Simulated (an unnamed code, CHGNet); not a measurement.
# How the equilibrium lattice constant a of antifluorite Na2Se moves with the method

No measured value is used here.

```tsv
level (code)	value (Å)
CHGNet-r²SCAN	6.770
LDA (unnamed code)	6.644
PBE (unnamed code)	6.849
rVV10 (unnamed code)	6.812
r²SCAN (unnamed code)	[?]
HSE06 (unnamed code)	[?]
Hartree–Fock (unnamed code)	6.940
```

What belongs in the gaps?


- r²SCAN (unnamed code), value (Å): 6.783
- HSE06 (unnamed code), value (Å): 6.801

Cutoffs and k meshes differ between the levels. The unnamed code's density-functional and Hartree–Fock values are scalar-relativistic unless marked +SOC, with PAW data made under PBE.

Machine-learned potentials (CHGNet-r²SCAN) are trained on DFT data: a solid inside that data is no test of them.
